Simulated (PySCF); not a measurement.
# CASSCF(8,8)/cc-pVDZ run of CH7NSi (SMILES CN[SiH3])

What is the vertical ionisation energy of CH7NSi at CASSCF(8,8)/cc-pVDZ? 

Program for the calculation: PySCF 2.14.0.

2 further runs of the same task are left out: 2 set aside as unsound or not needed.

## 1. The structure to begin with

CH7NSi has 10 atoms, charge 0, and is taken as a singlet. As SMILES, `CN[SiH3]`. The shape is that of a PBE0-D4/def2-TZVP optimisation.

Bond lengths: C1–N2 1.447 Å, N2–Si3 1.716 Å, C1–H4 1.094 Å, C1–H5 1.093 Å, C1–H6 1.098 Å, N2–H7 1.007 Å, Si3–H8 1.488 Å, Si3–H9 1.496 Å, Si3–H10 1.486 Å. Some angles: C1–N2–Si3 123.0°, C1–N2–H7 113.6°, Si3–N2–H7 117.6°, N2–C1–H4 110.9°, N2–C1–H5 109.5°, N2–C1–H6 113.8°, N2–Si3–H8 108.6°, N2–Si3–H9 115.3°, N2–Si3–H10 107.4°, H4–C1–H5 107.0°.

## 2. A single-point energy at CASSCF(8,8)/cc-pVDZ

input.py

```python
# CN[SiH3]
import numpy
from pyscf import gto, scf, mp, mcscf

mol = gto.M(
    atom=[
    ('C', (-1.074200, 0.550900, -0.686800)),
    ('N', (0.329000, 0.241400, -0.516000)),
    ('Si', (0.929400, -0.683100, 0.798800)),
    ('H', (-1.308100, 0.733100, -1.739500)),
    ('H', (-1.677600, -0.304000, -0.369400)),
    ('H', (-1.409300, 1.422100, -0.108200)),
    ('H', (0.946000, 0.922900, -0.927500)),
    ('H', (0.210800, -1.985700, 0.830700)),
    ('H', (0.753100, -0.063800, 2.149000)),
    ('H', (2.383900, -0.885000, 0.571800)),
],
    charge=0,
    max_memory=1860,
    basis='cc-pvdz',
    verbose=3,
)

mf = mol.RHF()
mf.conv_tol = 1e-10
mf.kernel()
if not mf.converged:
    mf = mf.newton().run(mf.mo_coeff, mf.mo_occ)

pt = mp.MP2(scf.addons.convert_to_uhf(mf)).run()
noons, natorbs = mcscf.addons.make_natural_orbitals(pt)
print('natural occupations', numpy.round(noons[:40], 4))
cas = mcscf.CASSCF(mf, 8, 8)
cas.fix_spin_(ss=0.0)
cas.natorb = True
cas.kernel(natorbs)
e_tot = cas.e_tot
print('Final energy', e_tot)
```

Run with:

```console
OMP_NUM_THREADS=1 python input.py
```

Standard output:

```text
converged SCF energy = -385.330417150966
E(UMP2) = -385.76696753942  E_corr = -0.436550388453954
E(SCS-UMP2) = -385.773177706562  E_corr = -0.442760555595555
natural occupations [2.     1.9999 1.9998 1.9998 1.9996 1.9996 1.9995 1.9848 1.9802 1.9767
 1.9743 1.9737 1.9695 1.969  1.963  1.9608 1.9564 0.0256 0.0252 0.0226
 0.0187 0.017  0.0165 0.0136 0.0131 0.0119 0.01   0.0093 0.0087 0.0078
 0.0076 0.0071 0.0069 0.0065 0.006  0.0059 0.0046 0.0044 0.0035 0.0033]
CASSCF energy = -385.437355398187
CASCI E = -385.437355398187  E(CI) = -19.8590099434094  S^2 = 0.0000000
Final energy -385.43735539818726
```

Wall time 18 s (1 thread of Arm Neoverse V1, shared host); peak memory 0.25 GiB.

## 3. The doublet cation at the same level

input.py

```python
import numpy
from pyscf import gto, scf, mp, mcscf

mol = gto.M(
    atom='''
C     -2.029944     1.041050    -1.297864
N      0.621720     0.456180    -0.975099
Si     1.756311    -1.290872     1.509513
H     -2.471951     1.385358    -3.287179
H     -3.170205    -0.574477    -0.698065
H     -2.663191     2.687380    -0.204468
H      1.787681     1.744028    -1.752721
H      0.398354    -3.752429     1.569795
H      1.423153    -0.120565     4.061021
H      4.504918    -1.672408     1.080545
''',
    basis='cc-pvdz',
    charge=1,
    unit='bohr',
    max_memory=1860,
    verbose=3,
    spin=1,
)

mf = mol.ROHF()
mf.conv_tol = 1e-10
mf.kernel()
if not mf.converged:
    mf = mf.newton().run(mf.mo_coeff, mf.mo_occ)

pt = mp.MP2(scf.addons.convert_to_uhf(mf)).run()
noons, natorbs = mcscf.addons.make_natural_orbitals(pt)
print('natural occupations', numpy.round(noons[:40], 4))
cas = mcscf.CASSCF(mf, 8, 7)
cas.fix_spin_(ss=0.75)
cas.natorb = True
cas.kernel(natorbs)
e_tot = cas.e_tot
print('Final energy', e_tot)
```

Run with:

```console
OMP_NUM_THREADS=1 python input.py
```

Standard output:

```text
converged SCF energy = -385.036474586298
E(UMP2) = -385.43054932328  E_corr = -0.394074736982181
E(SCS-UMP2) = -385.438772242507  E_corr = -0.402297656208838
natural occupations [2.     1.9999 1.9998 1.9998 1.9996 1.9996 1.9995 1.985  1.9806 1.9768
 1.973  1.9719 1.9702 1.9682 1.9671 1.9609 0.9954 0.0237 0.0197 0.0158
 0.0156 0.0153 0.0132 0.0129 0.0119 0.011  0.0087 0.0084 0.0079 0.007
 0.0068 0.0065 0.0058 0.0057 0.005  0.005  0.0043 0.0039 0.0032 0.003 ]
CASSCF energy = -385.120819205368
CASCI E = -385.120819205368  E(CI) = -18.7126374269578  S^2 = 0.7500000
Final energy -385.12081920536804
```

It took 19 s on 1 thread of Arm Neoverse V1, shared host; peak memory 0.24 GiB.

## 4. Summary of results

At CASSCF(8,8)/cc-pVDZ:

```
                                             quantity          value
                         singlet CH7NSi: total energy  -385.43736 Eh
 singlet CH7NSi: dipole moment (Hartree–Fock density)         1.25 D
  singlet CH7NSi: HOMO energy (Hartree–Fock orbitals)      -10.03 eV
  singlet CH7NSi: LUMO energy (Hartree–Fock orbitals)        4.28 eV
singlet CH7NSi: HOMO–LUMO gap (Hartree–Fock orbitals)       14.31 eV
                         doublet cation: total energy  -385.12082 Eh
   vertical ionisation energy (to the doublet cation)       8.613 eV
```

In words: Removing an electron at fixed nuclei costs 8.61 eV (831 kJ/mol). Mulliken charges (singlet CH7NSi) of the mean-field density run from -0.52 on N2 to +0.64 on Si3. Mulliken charges (doublet cation) of the mean-field density run from -0.14 on N2 to +0.52 on Si3; they depend strongly on the basis.
